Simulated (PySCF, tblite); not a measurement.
**C5H7O−: a rotation path, then NMR shifts on frames**

Aim: move C5H7O− (`CC#CCC[O-]`) away from its starting geometry and see how NMR shifts follow the geometry.

Programs: tblite 0.8.0 and PySCF 2.14.0, with density-fitted response routines of our own. Each step states its level of theory. These are calculated values for one molecule in the gas phase, unless marked as measured. Atoms are numbered from 0 throughout.

### Step 1. The starting structure

13 atoms, charge -1, multiplicity 1; geometry from: GFN2-xTB.

Bonds of the start (Å): C0–C1 1.45, C1–C2 1.20, C2–C3 1.43, C3–C4 1.62, C4–O5 1.29, C0–H6 1.09, C0–H7 1.09, C0–H8 1.09, C3–H9 1.09, C3–H10 1.09, C4–H11 1.15, C4–H12 1.15.

### Step 2. The rotation path with GFN2-xTB

Job settings and geometry (Å):

```
{"job": {"kind": "neb", "xc": "GFN2-xTB", "basis": "xTB", "atoms": [2, 3, 4, 5], "turn": 120}, "charge": -1, "multiplicity": 1}
C      2.705884    -0.284376     0.078437
C      1.297608    -0.011402     0.319801
C      0.142749     0.239066     0.551268
C     -1.260840     0.467979     0.704073
C     -2.136353    -0.112353    -0.527901
O     -3.405847     0.088739    -0.397798
H      3.279526    -0.227688     1.008664
H      3.118022     0.443680    -0.624724
H      2.835734    -1.283690    -0.345007
H     -1.633474    -0.014312     1.612342
H     -1.473167     1.539113     0.767393
H     -1.818223    -1.212055    -0.591095
H     -1.656005     0.367786    -1.451772
```

Level: GFN2-xTB climbing-image nudged elastic band, gas phase.

Command:

```console
> OMP_NUM_THREADS=1 python probes_run.py task.json out
```

This one command runs all jobs of the session in turn.

What it wrote:

```text
image   E - E0 / eV
  0       0.0000
  1       0.0087
  2       0.0328
  3       0.0650
  4       0.0945
  5       0.1117
  6       0.1138
  7       0.1057
  8       0.0981
```

The final band, with the dihedral C2–C3–C4–O5:

| image | dihedral (°) | energy (eV) | energy (kcal/mol) |
| --- | --- | --- | --- |
| 0 | 180 | 0.000 | 0.0 |
| 1 | 191 | 0.009 | 0.2 |
| 2 | 203 | 0.033 | 0.8 |
| 3 | 216 | 0.065 | 1.5 |
| 4 | 228 | 0.094 | 2.2 |
| 5 | 241 | 0.112 | 2.6 |
| 6 | 254 | 0.114 | 2.6 |
| 7 | 267 | 0.106 | 2.4 |
| 8 | 282 | 0.098 | 2.3 |

### Step 3. NMR shieldings: image 0, PBE0/pcSseg-1

Job settings and geometry (Å):

```
{"job": {"kind": "nmr", "xc": "PBE0", "basis": "pcSseg-1", "pop": false}, "charge": -1, "multiplicity": 1}
C      2.705900    -0.284400     0.078400
C      1.297600    -0.011400     0.319800
C      0.142700     0.239100     0.551300
C     -1.260800     0.468000     0.704100
C     -2.136400    -0.112400    -0.527900
O     -3.405800     0.088700    -0.397800
H      3.279500    -0.227700     1.008700
H      3.118000     0.443700    -0.624700
H      2.835700    -1.283700    -0.345000
H     -1.633500    -0.014300     1.612300
H     -1.473200     1.539100     0.767400
H     -1.818200    -1.212100    -0.591100
H     -1.656000     0.367800    -1.451800
```

Level: GIAO PBE0/pcSseg-1 NMR shielding, non-relativistic, gas phase.

What it wrote:

```text
coarse grid: 10856 points
cycle   1  E = -269.2737011878  dE =  7.586e-01  |g| = 9.774e-01  |ddm| = 3.578e+00
cycle   2  E = -263.4774720945  dE =  5.796e+00  |g| = 3.099e+00  |ddm| = 2.419e+01
cycle   3  E = -269.3654392699  dE = -5.888e+00  |g| = 5.947e-01  |ddm| = 2.435e+01
cycle   4  E = -269.4495842435  dE = -8.414e-02  |g| = 3.987e-01  |ddm| = 8.786e-01
cycle   5  E = -269.4724577561  dE = -2.287e-02  |g| = 2.338e-01  |ddm| = 7.483e-01
cycle   6  E = -269.4857525374  dE = -1.329e-02  |g| = 6.584e-02  |ddm| = 3.017e-01
cycle   7  E = -269.4867789524  dE = -1.026e-03  |g| = 1.284e-02  |ddm| = 7.313e-02
cycle   8  E = -269.4868168195  dE = -3.787e-05  |g| = 4.106e-03  |ddm| = 1.402e-02
cycle   9  E = -269.4868203242  dE = -3.505e-06  |g| = 5.470e-04  |ddm| = 7.901e-03
final grid: 104856 points
cycle  10  E = -269.5348508554  dE = -1.662e-05  |g| = 9.374e-03  |ddm| = 4.308e-02
cycle  11  E = -269.5348218767  dE =  2.898e-05  |g| = 1.550e-02  |ddm| = 3.620e-02
cycle  12  E = -269.5348677204  dE = -4.584e-05  |g| = 1.715e-03  |ddm| = 2.684e-02
cycle  13  E = -269.5348683449  dE = -6.245e-07  |g| = 2.224e-04  |ddm| = 2.514e-03
cycle  14  E = -269.5348683484  dE = -3.482e-09  |g| = 1.827e-04  |ddm| = 3.456e-04
cycle  15  E = -269.5348683563  dE = -7.882e-09  |g| = 3.787e-05  |ddm| = 2.015e-04
cycle  16  E = -269.5348683566  dE = -3.261e-10  |g| = 1.230e-05  |ddm| = 5.377e-05
converged SCF energy = -269.5348683566

GIAO shielding tensors (ppm)
atom      isotropic    diamagn.    paramagn.     s11        s22        s33       span
  0 C      179.691     251.242     -71.551    172.297    173.716    193.060     20.763
  1 C      113.767     265.092    -151.325     42.500     51.118    247.685    205.185
  2 C       88.574     265.900    -177.326     -0.505      2.121    264.106    264.611
  3 C      149.325     251.410    -102.085    124.479    147.805    175.691     51.211
  4 C       93.020     236.229    -143.210     46.270     71.502    161.286    115.016
  5 O      168.059     390.888    -222.829     -3.970    212.203    295.945    299.915
  6 H       29.759      28.079       1.681     24.493     28.290     36.494     12.001
  7 H       29.774      29.372       0.402     24.701     28.330     36.293     11.592
  8 H       29.681      29.717      -0.037     24.336     28.376     36.330     11.995
  9 H       30.049      31.485      -1.436     26.358     30.164     33.624      7.266
 10 H       30.066      31.507      -1.441     26.376     30.167     33.654      7.278
 11 H       25.075      28.696      -3.621     20.584     25.326     29.315      8.731
 12 H       25.077      28.724      -3.647     20.586     25.296     29.350      8.764
```

Run time: 10 s. Hardware: 1 thread of AMD EPYC 7R13, shared host; peak memory 0.62 GiB.

The references, computed at this level on geometries of the same kind, shield at (ppm): 1H TMS 31.72, 13C TMS 186.9, 17O H2O 336.1. Their shielding less the atom's gives the shift. The references are single molecules in the gas phase, so shifts against H2O, NH3, PH3, H3PO4 or CFCl3 are not on the usual liquid scales and can be off by tens of ppm. Each atom is listed at this fixed geometry, with no averaging over motion; a spectrum would average atoms that exchange fast.

| atoms | environment | σ (ppm) | δ (ppm) |
| --- | --- | --- | --- |
| C2 | alkyne carbon | 88.6 | 98.4 |
| C4 | sp3 CH2 bonded to O | 93.0 | 93.9 |
| C1 | alkyne carbon | 113.8 | 73.2 |
| C3 | propargylic sp3 CH2 | 149.3 | 37.6 |
| C0 | propargylic methyl carbon | 179.7 | 7.2 |
| H11 | hydrogen on an sp3 CH2 bonded to O | 25.07 | 6.64 |
| H12 | hydrogen on an sp3 CH2 bonded to O | 25.08 | 6.64 |
| H8 | hydrogen on a propargylic methyl carbon | 29.68 | 2.04 |
| H6 | hydrogen on a propargylic methyl carbon | 29.76 | 1.96 |
| H7 | hydrogen on a propargylic methyl carbon | 29.77 | 1.94 |
| H9 | hydrogen on a propargylic sp3 CH2 | 30.05 | 1.67 |
| H10 | hydrogen on a propargylic sp3 CH2 | 30.07 | 1.65 |
| O5 | oxygen bonded to C | 168.1 | 168.0 |

### Step 4. NMR shieldings: image 3, PBE0/pcSseg-1

Job settings and geometry (Å):

```
{"job": {"kind": "nmr", "xc": "PBE0", "basis": "pcSseg-1", "pop": false}, "charge": -1, "multiplicity": 1}
C      2.721200    -0.199800     0.040000
C      1.303900    -0.005000     0.305200
C      0.144500     0.182200     0.572000
C     -1.262400     0.370600     0.749600
C     -2.147900    -0.110800    -0.535100
O     -3.183400     0.627400    -0.757400
H      3.288600    -0.210300     0.975900
H      3.106900     0.607500    -0.587700
H      2.891400    -1.146200    -0.480100
H     -1.610700    -0.171800     1.634100
H     -1.487700     1.432400     0.882700
H     -2.374300    -1.210300    -0.301800
H     -1.394600    -0.165300    -1.393700
```

Level: GIAO PBE0/pcSseg-1 NMR shielding, non-relativistic, gas phase.

What it wrote:

```text
coarse grid: 10856 points
cycle   1  E = -269.2680209756  dE =  7.556e-01  |g| = 9.805e-01  |ddm| = 3.558e+00
cycle   2  E = -263.5616199758  dE =  5.706e+00  |g| = 3.109e+00  |ddm| = 2.344e+01
cycle   3  E = -269.3631473735  dE = -5.802e+00  |g| = 5.881e-01  |ddm| = 2.359e+01
cycle   4  E = -269.4454573427  dE = -8.231e-02  |g| = 3.965e-01  |ddm| = 8.949e-01
cycle   5  E = -269.4684449095  dE = -2.299e-02  |g| = 2.291e-01  |ddm| = 6.610e-01
cycle   6  E = -269.4811654398  dE = -1.272e-02  |g| = 6.456e-02  |ddm| = 2.991e-01
cycle   7  E = -269.4821539016  dE = -9.885e-04  |g| = 1.259e-02  |ddm| = 7.183e-02
cycle   8  E = -269.4821902850  dE = -3.638e-05  |g| = 4.014e-03  |ddm| = 1.434e-02
cycle   9  E = -269.4821936139  dE = -3.329e-06  |g| = 5.526e-04  |ddm| = 6.372e-03
final grid: 104856 points
cycle  10  E = -269.5301391641  dE = -1.809e-05  |g| = 8.973e-03  |ddm| = 4.502e-02
cycle  11  E = -269.5301142373  dE =  2.493e-05  |g| = 1.455e-02  |ddm| = 3.171e-02
cycle  12  E = -269.5301548462  dE = -4.061e-05  |g| = 1.715e-03  |ddm| = 2.285e-02
cycle  13  E = -269.5301554662  dE = -6.201e-07  |g| = 2.003e-04  |ddm| = 2.431e-03
cycle  14  E = -269.5301554689  dE = -2.647e-09  |g| = 1.673e-04  |ddm| = 3.122e-04
cycle  15  E = -269.5301554755  dE = -6.586e-09  |g| = 3.651e-05  |ddm| = 1.799e-04
cycle  16  E = -269.5301554758  dE = -2.985e-10  |g| = 1.221e-05  |ddm| = 5.050e-05
converged SCF energy = -269.5301554758

GIAO shielding tensors (ppm)
atom      isotropic    diamagn.    paramagn.     s11        s22        s33       span
  0 C      179.518     251.066     -71.548    172.365    173.354    192.836     20.471
  1 C      112.755     264.920    -152.165     40.669     56.004    241.592    200.923
  2 C       87.757     265.383    -177.626     -5.484      1.493    267.261    272.745
  3 C      148.861     251.844    -102.983    112.384    155.956    178.244     65.861
  4 C       92.786     236.080    -143.294     46.665     74.425    157.267    110.601
  5 O      159.571     391.725    -232.154    -12.362    163.506    327.571    339.933
  6 H       29.702      28.089       1.612     24.395     28.260     36.449     12.054
  7 H       29.713      29.265       0.448     24.619     28.342     36.177     11.558
  8 H       29.708      29.642       0.065     24.469     28.336     36.319     11.850
  9 H       29.187      31.188      -2.002     26.671     28.328     32.561      5.891
 10 H       30.671      31.749      -1.079     26.695     30.560     34.758      8.064
 11 H       24.481      27.870      -3.389     20.643     24.752     28.047      7.404
 12 H       25.241      29.113      -3.872     20.210     25.028     30.487     10.276
```

It took 9.1 s on 1 thread of AMD EPYC 7R13, shared host; peak memory 0.7 GiB.

This run: δ C2 99.2, C4 94.1, C1 74.2, C3 38.1, H11 7.24, H12 6.48 ppm.

(Part 1 of 2 ends here.)
